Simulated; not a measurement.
Debugging a ranking of conformers of C4H8ClF, SMILES CC(C)C(F)Cl (the Python package of the program (0.2.0)).

Script `c4h8clf_conformers.py`:
```python
"""Conformer energies of C4H8ClF."""

import dft as az
from rdkit import Chem
from rdkit.Chem import AllChem

BASIS = "cc-pVDZ"
FUNCTIONAL = "PBE"

rd = Chem.AddHs(Chem.MolFromSmiles("CC(C)C(F)Cl"))
ids = list(AllChem.EmbedMultipleConfs(rd, numConfs=20, randomSeed=202, pruneRmsThresh=0.4))
field = [energy for _, energy in AllChem.MMFFOptimizeMoleculeConfs(rd)]
distinct = {round(e, 2): i for i, e in zip(ids, field)}
chosen = sorted(distinct.items())[:3]
found = []
for force_field, index in chosen:
    c4h8clf = az.Crystal.molecule()
    for atom, xyz in zip(rd.GetAtoms(), rd.GetConformer(index).GetPositions()):
        c4h8clf = c4h8clf.atom(atom.GetSymbol(), xyz.round(5).tolist())
    job = (
        c4h8clf.calculation()
        .basis(gaussian=BASIS)  # atom-centred Gaussian functions
        .functional(FUNCTIONAL)
        .spin("collinear", total=1)
    )
    found.append(job.run(threads=1, pin="off").report["free_energy_ev"])
print("conformer   MMFF (kcal/mol)   this level (kJ/mol)")
for (force_field, index), e in zip(chosen, found):
    print(f"{index:9d} {force_field - chosen[0][0]:17.2f} {96.485332 * (e - min(found)):17.3f}")
```

Output of `python c4h8clf_conformers.py`:
```text
Traceback (most recent call last):
  File "c4h8clf_conformers.py", line 26, in <module>
    found.append(job.run(threads=1, pin="off").report["free_energy_ev"])
                 ~~~~~~~^^^^^^^^^^^^^^^^^^^^^^
  ...
dft.GaussianBasisError: a molecule whose nuclei and cores have a total charge of 58 cannot have a net charge of 0 together with 1 unpaired electrons
```
(Library frames cut from the traceback.)

Find the fault and give the corrected script.

The fault: the count of unpaired electrons doesn't fit the count of electrons. The correction:

```diff
--- before
+++ after
@@ -23,3 +23,2 @@
         .functional(FUNCTIONAL)
-        .spin("collinear", total=1)
     )
```

After the fix:

```console
$ python c4h8clf_conformers.py
conformer   MMFF (kcal/mol)   this level (kJ/mol)
        4              0.00             0.000
        3              0.21             0.262
        1              0.45             0.322
```

The conformers keep their force-field geometries. Run time: 13 s on 1 thread of Arm Neoverse V2, on a shared host, peak memory 0.3 GiB.
